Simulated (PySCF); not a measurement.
# C₂H₇B: spin-spin couplings and electronic excitations at several levels of theory

Aim: compute the spin-spin couplings and electronic excitations of C₂H₇B (`BCC`) at several levels, and see how far they spread and what each costs.

The runs use PySCF 2.14.0, with density-fitted response routines of our own; the level of theory stands in each step. All values are computed, except where a source is named. Atoms are numbered from 0 throughout.

## 1. The starting structure

10 atoms, charge 0, multiplicity 1; geometry from: GFN2-xTB. The atoms were then displaced at random by about 0.01 Å, so the start is not that level's minimum.

Bonds of the start (Å): B0–C1 1.58, C1–C2 1.54, B0–H3 1.17, B0–H4 1.18, C1–H5 1.10, C1–H6 1.09, C2–H7 1.09, C2–H8 1.06, C2–H9 1.08.

## 2. Geometry optimisation at PBE0-D3(BJ)/def2-SVP

What the job is given:

```
{"job": {"xc": "PBE0", "basis": "def2-SVP", "d3": "d3bj", "grid": 1, "shake": 0.01, "kind": "geom"}, "charge": 0, "multiplicity": 1}
B      1.465340     0.253990     0.409680
C      0.126260    -0.422030    -0.095510
C     -1.211310     0.128890     0.433570
H      2.509850    -0.120090     0.022960
H      1.409090     1.179670     1.132240
H      0.108430    -0.374630    -1.190880
H      0.199940    -1.489370     0.136310
H     -1.209740     0.059050     1.521350
H     -2.040340    -0.412900     0.054000
H     -1.307070     1.176490     0.183990
```

Run with:

```bash
$ OMP_NUM_THREADS=1 python probes_run.py task.json out
```

This one command runs all jobs of the session in turn.

Log:

```text
step   0  E = -105.02991126  max force = 0.037456
step   1  E = -105.03312232  max force = 0.009337
step   2  E = -105.03388707  max force = 0.001416
step   3  E = -105.03396176  max force = 0.000796
step   4  E = -105.03402500  max force = 0.000999
step   5  E = -105.03407356  max force = 0.001125
step   6  E = -105.03414410  max force = 0.001171
step   7  E = -105.03416329  max force = 0.000749
step   8  E = -105.03416935  max force = 0.000312
optimisation converged
```

Wall time 13 s (1 thread of Arm Neoverse V1, shared host); peak memory 0.33 GiB.

Relaxation path:

```csv
step,energy from step 0 (eV),largest force component (eV/Å)
0,0.0000,1.9261
1,-0.0874,0.4801
2,-0.1082,0.0728
3,-0.1102,0.0409
4,-0.1119,0.0514
5,-0.1133,0.0578
6,-0.1152,0.0602
7,-0.1157,0.0385
8,-0.1159,0.0160
```

Close pairs (by a distance rule), those that changed most:

```csv
bond,before (Å),after (Å),change (Å)
C2–H8,1.061,1.101,+0.041
B0–H4,1.176,1.213,+0.037
B0–H3,1.175,1.212,+0.037
B0–C1,1.583,1.556,-0.027
C2–H9,1.081,1.101,+0.020
C1–C2,1.540,1.523,-0.017
C1–H5,1.097,1.112,+0.015
C1–H6,1.095,1.108,+0.013
```

The next job starts from the end point, and lists it.

```csv
at the end point,value
point group (found at 0.08 Å tolerance),C1
"rotational constants (GHz, main isotopes)","33.527, 8.466, 7.368"
dipole moment (D),0.73
```

## 3. J couplings: B3LYP/def2-TZVP

What the job is given:

```
{"job": {"kind": "j", "xc": "B3LYP", "basis": "def2-TZVP"}, "charge": 0, "multiplicity": 1}
B      1.375794     0.500335     0.143372
C      0.133505    -0.414318    -0.061493
C     -1.166692    -0.049529     0.642583
H      2.439198     0.182609    -0.343942
H      1.316764     1.544403     0.758200
H     -0.003392    -0.443778    -1.164548
H      0.440747    -1.455871     0.158888
H     -1.044450    -0.062374     1.736872
H     -1.987175    -0.741526     0.395679
H     -1.496978     0.964980     0.369864
```

Level: B3LYP/def2-TZVP indirect spin-spin coupling, non-relativistic, gas phase.

Log:

```text
coarse grid: 7600 points
cycle   1  E = -105.2640348395  dE = -8.751e-02  |g| = 3.809e-01  |ddm| = 1.988e+00
cycle   2  E = -105.2452579549  dE =  1.878e-02  |g| = 4.681e-01  |ddm| = 6.310e-01
cycle   3  E = -105.3033807512  dE = -5.812e-02  |g| = 2.833e-02  |ddm| = 3.672e-01
cycle   4  E = -105.3035788269  dE = -1.981e-04  |g| = 9.738e-03  |ddm| = 2.831e-02
cycle   5  E = -105.3036061739  dE = -2.735e-05  |g| = 2.483e-03  |ddm| = 9.037e-03
cycle   6  E = -105.3036078855  dE = -1.712e-06  |g| = 3.175e-04  |ddm| = 2.100e-03
final grid: 71232 points
cycle   7  E = -105.2991377669  dE = -3.104e-05  |g| = 4.747e-03  |ddm| = 3.432e-02
cycle   8  E = -105.2991343873  dE =  3.380e-06  |g| = 5.930e-03  |ddm| = 6.933e-03
cycle   9  E = -105.2991433020  dE = -8.915e-06  |g| = 2.795e-04  |ddm| = 3.937e-03
cycle  10  E = -105.2991433208  dE = -1.877e-08  |g| = 6.254e-05  |ddm| = 2.331e-04
cycle  11  E = -105.2991433218  dE = -9.537e-10  |g| = 2.100e-05  |ddm| = 5.823e-05
converged SCF energy = -105.2991433218

Indirect spin-spin couplings (Hz)
  i      j    bonds     total        FC       PSO       DSO        SD
  0 B    1 C    1     51.916    54.188    -2.568     0.124     0.172
  0 B    2 C    2     -1.027    -0.926    -0.032    -0.056    -0.013
  0 B    3 H    1    128.990   129.879    -1.587     0.310     0.388
  0 B    4 H    1    127.303   128.205    -1.632     0.332     0.399
  0 B    5 H    2     -5.303    -5.272     0.026    -0.293     0.236
  0 B    6 H    2     -4.686    -4.351    -0.110    -0.365     0.139
  0 B    7 H    3      2.429     2.632    -0.025    -0.156    -0.022
  0 B    8 H    3     12.149    12.298     0.438    -0.607     0.021
  0 B    9 H    3      2.684     2.928    -0.084    -0.137    -0.023
  1 C    2 C    1     36.255    36.142    -0.025     0.138         -
  1 C    3 H    2      6.471     6.981    -0.306    -0.204         -
  1 C    4 H    2      4.596     5.076    -0.268    -0.213         -
  1 C    5 H    1    106.431   103.731     2.004     0.697         -
  1 C    6 H    1    113.258   110.730     1.844     0.684         -
  1 C    7 H    2     -2.268    -2.309     0.309    -0.268         -
  1 C    8 H    2     -3.715    -3.698     0.283    -0.300         -
  1 C    9 H    2     -2.555    -2.588     0.304    -0.271         -
  2 C    3 H    3      9.478     9.597     0.229    -0.348         -
  2 C    4 H    3      7.025     7.008     0.051    -0.034         -
  2 C    5 H    2     -2.800    -2.823     0.309    -0.286         -
  2 C    6 H    2     -1.254    -1.278     0.323    -0.298         -
  2 C    7 H    1    124.405   122.359     1.506     0.540         -
  2 C    8 H    1    125.072   123.045     1.501     0.527         -
  2 C    9 H    1    124.505   122.471     1.493     0.542         -
  3 H    4 H    2      5.699     6.384     1.259    -1.943         -
  3 H    5 H    3      0.100     0.186     0.464    -0.550         -
  3 H    6 H    3      1.892     1.973     0.353    -0.435         -
  3 H    7 H    4     -0.665    -0.345     0.796    -1.117         -
  3 H    8 H    4      1.525     1.835     1.090    -1.400         -
  3 H    9 H    4     -0.592    -0.244     0.825    -1.173         -
  4 H    5 H    3     -0.039     0.421     1.190    -1.650         -
  4 H    6 H    3      2.516     3.095     1.323    -1.903         -
  4 H    8 H    4     -0.247     0.062     1.196    -1.505         -
  5 H    6 H    2    -20.595   -20.730     2.026    -1.891         -
  5 H    7 H    3     14.222    14.856     2.284    -2.918         -
  5 H    8 H    3      4.007     4.113     0.607    -0.714         -
  5 H    9 H    3      2.952     3.056     0.713    -0.817         -
  6 H    7 H    3      2.841     2.963     0.750    -0.872         -
  6 H    8 H    3      3.365     3.467     0.619    -0.721         -
  6 H    9 H    3     14.107    14.741     2.294    -2.928         -
  7 H    8 H    2    -11.887   -11.673     2.455    -2.669         -
  7 H    9 H    2    -12.887   -12.697     2.395    -2.585         -
  8 H    9 H    2    -11.865   -11.645     2.454    -2.674         -
```

Wall time 10 s (1 thread of Arm Neoverse V1, shared host); peak memory 0.57 GiB.

This basis has no tight s functions, so the Fermi-contact terms are rough.

A choice of the couplings up to four bonds, sorted by the number of bonds, with means over like pairs; isotopes 11B, 13C, 1H:

```csv
pair,bonds,J (Hz),Fermi contact (Hz)
B0–H3,1,128.1,129.0
C2–H7,1,124.7,122.6
C1–H5,1,109.8,107.2
B0–C1,1,51.9,54.2
C1–C2,1,36.3,36.1
H5–H6,2,-20.6,-20.7
H7–H8,2,-12.2,-12.0
H3–H4,2,5.7,6.4
C1–H3,2,5.5,6.0
B0–H5,2,-5.0,-4.8
C1–H7,2,-2.8,-2.9
C2–H5,2,-2.0,-2.1
B0–C2,2,-1.0,-0.9
C2–H3,3,8.3,8.3
H5–H7,3,6.9,7.2
B0–H7,3,5.8,6.0
H3–H5,3,1.1,1.4
```

The spin-dipole term was solved for some atoms only; pairs without it lack that part.

Quadrupole couplings from the field gradients of the same density:

```csv
atom,isotope,eQq/h (MHz),η
B0,11B,6.069,0.09
```

## 4. J couplings: B3LYP/cc-pVTZ

Same as in step 3 but for these lines:

```diff
@@ -1,2 +1,2 @@
-{"job": {"kind": "j", "xc": "B3LYP", "basis": "def2-TZVP"}, "charge": 0, "multiplicity": 1}
+{"job": {"kind": "j", "xc": "B3LYP", "basis": "cc-pVTZ"}, "charge": 0, "multiplicity": 1}
 B      1.375794     0.500335     0.143372
```

Level: B3LYP/cc-pVTZ indirect spin-spin coupling, non-relativistic, gas phase.

Log:

```text
coarse grid: 7600 points
cycle   1  E = -105.2598043112  dE = -9.017e-02  |g| = 3.807e-01  |ddm| = 6.449e+00
cycle   2  E = -105.2413551801  dE =  1.845e-02  |g| = 4.680e-01  |ddm| = 1.619e+00
cycle   3  E = -105.2992502059  dE = -5.790e-02  |g| = 2.841e-02  |ddm| = 8.496e-01
cycle   4  E = -105.2994468506  dE = -1.966e-04  |g| = 9.677e-03  |ddm| = 6.818e-02
cycle   5  E = -105.2994734143  dE = -2.656e-05  |g| = 2.534e-03  |ddm| = 2.517e-02
cycle   6  E = -105.2994751701  dE = -1.756e-06  |g| = 3.257e-04  |ddm| = 5.427e-03
final grid: 71232 points
cycle   7  E = -105.2991533719  dE = -4.397e-05  |g| = 4.939e-03  |ddm| = 7.924e-02
cycle   8  E = -105.2991497089  dE =  3.663e-06  |g| = 6.179e-03  |ddm| = 1.970e-02
cycle   9  E = -105.2991593255  dE = -9.617e-06  |g| = 2.753e-04  |ddm| = 1.071e-02
cycle  10  E = -105.2991593434  dE = -1.792e-08  |g| = 6.728e-05  |ddm| = 4.531e-04
cycle  11  E = -105.2991593444  dE = -1.047e-09  |g| = 2.120e-05  |ddm| = 1.501e-04
cycle  12  E = -105.2991593445  dE = -1.082e-10  |g| = 3.509e-06  |ddm| = 4.154e-05
converged SCF energy = -105.2991593445

Indirect spin-spin couplings (Hz)
  i      j    bonds     total        FC       PSO       DSO        SD
  0 B    1 C    1     46.892    49.242    -2.676     0.126     0.201
  0 B    2 C    2     -0.489    -0.391    -0.031    -0.055    -0.012
  0 B    3 H    1    133.400   134.012    -1.493     0.289     0.593
  0 B    4 H    1    130.350   130.974    -1.538     0.310     0.605
  0 B    5 H    2     -4.866    -4.892     0.052    -0.294     0.268
  0 B    6 H    2     -4.212    -3.914    -0.084    -0.366     0.151
  0 B    7 H    3      2.432     2.631    -0.020    -0.157    -0.023
  0 B    8 H    3     10.908    11.024     0.474    -0.608     0.018
  0 B    9 H    3      2.645     2.886    -0.081    -0.137    -0.023
  1 C    2 C    1     26.591    26.410     0.043     0.138         -
  1 C    3 H    2      4.120     4.618    -0.293    -0.205         -
  1 C    4 H    2      3.198     3.683    -0.270    -0.214         -
  1 C    5 H    1     98.361    95.719     1.967     0.675         -
  1 C    6 H    1    105.102   102.624     1.818     0.661         -
  1 C    7 H    2     -2.152    -2.190     0.309    -0.271         -
  1 C    8 H    2     -3.787    -3.769     0.286    -0.304         -
  1 C    9 H    2     -2.476    -2.506     0.303    -0.274         -
  2 C    3 H    3      9.143     9.248     0.244    -0.348         -
  2 C    4 H    3      6.471     6.441     0.064    -0.034         -
  2 C    5 H    2     -2.806    -2.824     0.307    -0.288         -
  2 C    6 H    2     -1.429    -1.448     0.320    -0.301         -
  2 C    7 H    1    116.668   114.654     1.495     0.518         -
  2 C    8 H    1    118.131   116.126     1.501     0.504         -
  2 C    9 H    1    116.925   114.924     1.482     0.520         -
  3 H    4 H    2      5.127     5.699     1.397    -1.968         -
  3 H    5 H    3      0.089     0.152     0.496    -0.559         -
  3 H    6 H    3      1.858     1.923     0.379    -0.444         -
  3 H    7 H    4     -0.580    -0.322     0.863    -1.122         -
  3 H    8 H    4      1.746     1.977     1.175    -1.406         -
  3 H    9 H    4     -0.498    -0.215     0.896    -1.179         -
  4 H    5 H    3      0.075     0.439     1.296    -1.661         -
  4 H    6 H    3      2.602     3.071     1.446    -1.914         -
  4 H    7 H    4     -0.167    -0.196    -0.085     0.113         -
  5 H    6 H    2    -20.330   -20.527     2.134    -1.936         -
  5 H    7 H    3     14.309    14.759     2.483    -2.933         -
  5 H    8 H    3      4.133     4.206     0.653    -0.726         -
  5 H    9 H    3      3.004     3.072     0.763    -0.830         -
  6 H    7 H    3      2.876     2.957     0.803    -0.885         -
  6 H    8 H    3      3.508     3.577     0.664    -0.734         -
  6 H    9 H    3     14.206    14.655     2.494    -2.943         -
  7 H    8 H    2    -11.349   -11.278     2.643    -2.714         -
  7 H    9 H    2    -12.106   -12.056     2.580    -2.630         -
  8 H    9 H    2    -11.322   -11.246     2.644    -2.719         -
```

It took 15 s on 1 thread of Arm Neoverse V1, shared host; peak memory 0.72 GiB.

The basis is not made for couplings: without tight functions at the nuclei these values are rough.

Key values: J(B0,H3) 131.9 Hz, J(C2,H7) 117.2 Hz, J(C1,H5) 101.7 Hz (means over like pairs).

## 5. Indirect couplings: B3LYP/6-31G*

Same as in step 4 but for these lines:

```diff
@@ -1,2 +1,2 @@
-{"job": {"kind": "j", "xc": "B3LYP", "basis": "cc-pVTZ"}, "charge": 0, "multiplicity": 1}
+{"job": {"kind": "j", "xc": "B3LYP", "basis": "6-31G*"}, "charge": 0, "multiplicity": 1}
 B      1.375794     0.500335     0.143372
```

Method: B3LYP/6-31G* indirect spin-spin coupling, non-relativistic, gas phase.

Log:

```text
coarse grid: 7600 points
cycle   1  E = -105.2388214309  dE = -8.335e-02  |g| = 3.704e-01  |ddm| = 2.468e+00
cycle   2  E = -105.2261491295  dE =  1.267e-02  |g| = 4.337e-01  |ddm| = 7.850e-01
cycle   3  E = -105.2774782974  dE = -5.133e-02  |g| = 2.268e-02  |ddm| = 4.411e-01
cycle   4  E = -105.2776136136  dE = -1.353e-04  |g| = 7.666e-03  |ddm| = 3.317e-02
cycle   5  E = -105.2776319555  dE = -1.834e-05  |g| = 1.681e-03  |ddm| = 9.439e-03
cycle   6  E = -105.2776327771  dE = -8.216e-07  |g| = 2.344e-04  |ddm| = 1.916e-03
final grid: 71232 points
cycle   7  E = -105.2555414312  dE = -9.488e-06  |g| = 4.746e-03  |ddm| = 1.061e-02
cycle   8  E = -105.2555383612  dE =  3.070e-06  |g| = 5.889e-03  |ddm| = 9.971e-03
cycle   9  E = -105.2555475732  dE = -9.212e-06  |g| = 1.719e-04  |ddm| = 5.397e-03
cycle  10  E = -105.2555475807  dE = -7.452e-09  |g| = 3.799e-05  |ddm| = 2.040e-04
cycle  11  E = -105.2555475810  dE = -3.723e-10  |g| = 1.484e-05  |ddm| = 4.718e-05
converged SCF energy = -105.2555475810

Indirect spin-spin couplings (Hz)
  i      j    bonds     total        FC       PSO       DSO        SD
  0 B    1 C    1     59.886    61.708    -2.157     0.123     0.212
  0 B    2 C    2     -1.900    -1.817    -0.012    -0.056    -0.015
  0 B    3 H    1    143.216   144.109    -1.694     0.360     0.441
  0 B    4 H    1    141.251   142.162    -1.749     0.382     0.457
  0 B    5 H    2     -1.265    -1.181    -0.005    -0.283     0.204
  0 B    6 H    2     -1.705    -1.326    -0.141    -0.356     0.119
  0 B    7 H    3      2.040     2.252    -0.039    -0.154    -0.019
  0 B    8 H    3     10.080    10.328     0.341    -0.604     0.015
  0 B    9 H    3      2.321     2.571    -0.095    -0.135    -0.020
  1 C    2 C    1     49.664    49.514     0.010     0.140         -
  1 C    3 H    2      4.996     5.463    -0.267    -0.200         -
  1 C    4 H    2      3.062     3.533    -0.262    -0.208         -
  1 C    5 H    1    126.872   124.638     1.496     0.738         -
  1 C    6 H    1    132.027   129.942     1.359     0.725         -
  1 C    7 H    2     -2.330    -2.326     0.256    -0.261         -
  1 C    8 H    2     -3.783    -3.715     0.224    -0.292         -
  1 C    9 H    2     -2.566    -2.551     0.247    -0.263         -
  2 C    3 H    3      7.932     8.085     0.192    -0.345         -
  2 C    4 H    3      6.051     6.020     0.063    -0.032         -
  2 C    5 H    2     -2.988    -2.990     0.281    -0.280         -
  2 C    6 H    2     -1.688    -1.683     0.287    -0.292         -
  2 C    7 H    1    140.777   139.147     1.049     0.581         -
  2 C    8 H    1    140.980   139.336     1.075     0.568         -
  2 C    9 H    1    140.935   139.312     1.040     0.582         -
  3 H    4 H    2      3.377     4.624     0.631    -1.878         -
  3 H    5 H    3     -0.264     0.071     0.187    -0.522         -
  3 H    6 H    3      1.558     1.864     0.104    -0.411         -
  3 H    7 H    4     -0.870    -0.332     0.565    -1.103         -
  3 H    8 H    4      1.420     1.978     0.829    -1.387         -
  3 H    9 H    4     -0.827    -0.255     0.587    -1.160         -
  4 H    5 H    3     -0.622     0.199     0.798    -1.620         -
  4 H    6 H    3      2.042     3.000     0.916    -1.875         -
  4 H    8 H    4     -0.481     0.114     0.896    -1.491         -
  5 H    6 H    2    -23.835   -23.241     1.222    -1.816         -
  5 H    7 H    3     14.054    15.221     1.723    -2.890         -
  5 H    8 H    3      3.715     4.141     0.266    -0.692         -
  5 H    9 H    3      2.512     2.950     0.353    -0.791         -
  6 H    7 H    3      2.395     2.861     0.379    -0.845         -
  6 H    8 H    3      3.059     3.483     0.274    -0.698         -
  6 H    9 H    3     13.820    14.992     1.727    -2.899         -
  7 H    8 H    2    -15.252   -14.129     1.470    -2.592         -
  7 H    9 H    2    -16.475   -15.388     1.422    -2.509         -
  8 H    9 H    2    -15.239   -14.110     1.468    -2.596         -
```

Wall time 2.4 s (1 thread of Arm Neoverse V1, shared host); peak memory 0.45 GiB.

This basis has no tight s functions, so the Fermi-contact terms are rough.

Key values: J(B0,H3) 142.2 Hz, J(C2,H7) 140.9 Hz, J(C1,H5) 129.4 Hz (means over like pairs).

## 6. TDDFT and polarisability: HF/def2-SVPD

Same as in step 5 but for these lines:

```diff
@@ -1,2 +1,2 @@
-{"job": {"kind": "j", "xc": "B3LYP", "basis": "6-31G*"}, "charge": 0, "multiplicity": 1}
+{"job": {"kind": "uv", "xc": "HF", "basis": "def2-SVPD", "ip": true}, "charge": 0, "multiplicity": 1}
 B      1.375794     0.500335     0.143372
```

With the program's defaults for keys left out, this is: TDDFT HF/def2-SVPD, vertical, gas phase, core orbitals frozen in the response.

Log:

```text
final grid: 71232 points
cycle   1  E = -104.3661028212  dE =  1.255e-01  |g| = 2.901e-01  |ddm| = 3.084e+00
cycle   2  E = -104.3995970348  dE = -3.349e-02  |g| = 7.539e-02  |ddm| = 5.162e-01
cycle   3  E = -104.4021797051  dE = -2.583e-03  |g| = 1.793e-02  |ddm| = 2.228e-01
cycle   4  E = -104.4022975150  dE = -1.178e-04  |g| = 4.277e-03  |ddm| = 3.676e-02
cycle   5  E = -104.4023070387  dE = -9.524e-06  |g| = 1.112e-03  |ddm| = 1.009e-02
cycle   6  E = -104.4023079507  dE = -9.120e-07  |g| = 2.658e-04  |ddm| = 3.649e-03
cycle   7  E = -104.4023080079  dE = -5.720e-08  |g| = 5.915e-05  |ddm| = 8.129e-04
cycle   8  E = -104.4023080104  dE = -2.456e-09  |g| = 1.260e-05  |ddm| = 1.814e-04
cycle   9  E = -104.4023080105  dE = -8.754e-11  |g| = 3.880e-06  |ddm| = 3.785e-05
converged SCF energy = -104.4023080105

Static polarisability (au): isotropic 39.091, principal 34.163 39.527 43.583

Singlet excitations
state   eV       nm        f      main configurations
  1   6.6401    186.7   0.00040   H->L+1 0.44, H-1->L+1 0.33, H-3->L+1 0.09
  2   6.8120    182.0   0.00267   H-1->L+1 0.46, H->L+1 0.32
  3   9.7029    127.8   0.00131   H->L 0.57, H->L+2 0.17
  4   9.8939    125.3   0.07384   H-1->L 0.62, H-2->L+1 0.16
  5   9.9348    124.8   0.09314   H-2->L+1 0.60, H-1->L 0.15
  6  10.4234    118.9   0.00535   H-2->L 0.42, H-2->L+2 0.34
  7  10.5676    117.3   0.00174   H-3->L+1 0.64, H-3->L 0.09
  8  10.7062    115.8   0.05099   H->L+2 0.42, H->L 0.17
  9  10.8506    114.3   0.21083   H->L+3 0.46, H-1->L+2 0.22, H->L+2 0.11
 10  11.0820    111.9   0.05232   H-1->L+2 0.30, H->L+3 0.27, H-1->L+3 0.16

Triplet excitations (Tamm-Dancoff, eV): 5.6628 5.9821 9.0011 9.2600
Vertical ionisation energy (delta-SCF) = 10.7439 eV
```

Wall time 5.7 s (1 thread of Arm Neoverse V1, shared host); peak memory 0.45 GiB.

The orbitals next to the gap, with their largest atomic shares:

```csv
orbital,eV,atoms
HOMO−3,-14.43,"C2 32 %, C1 22 %, B0 13 %"
HOMO−2,-13.23,"C2 27 %, C1 26 %, H7 11 %"
HOMO−1,-12.49,"B0 34 %, H3 23 %, C2 13 %"
HOMO,-12.22,"C1 31 %, B0 26 %, C2 11 %"
LUMO,2.20,"B0 72 %, H3 6 %, H4 4 %"
LUMO+1,2.37,"B0 53 %, C1 13 %, H4 12 %"
LUMO+2,3.22,"C2 33 %, H8 15 %, B0 10 %"
```

With each of the 10 states as a Gaussian band of 0.4 eV half-width at 1/e, the curve within the window shown has maxima at 183 nm (ε 120), 125 nm (ε 6,900), 114 nm (ε 12,000) L/(mol cm). Beyond the last state computed it falls off for lack of states. The curve at chosen wavelengths:

nm, ε (L/mol/cm) and a bar:
```
      109       2789 ########
      113      11044 ##############################
      117       8869 ########################
      121       5083 ##############
      124       6735 ##################
      128       4987 ##############
      132       1293 ####
      136        138 
      140          7 
      144          0 
      147          0 
      151          0 
      155          0 
      159          0 
      163          2 
      167         10 
      170         26 
      174         61 
      178        101 
      182        121 
      186        111 
      190         80 
      193         55 
      197         28 
      201         12 
      205          5
```

Ground-state properties from the same run:

```csv
property,computed
dipole moment (D),0.57
polarisability (Å³),5.79
HOMO–LUMO gap (eV),14.42
−ε(HOMO) (eV),12.22
```

(Part 1 of 2 ends here.)
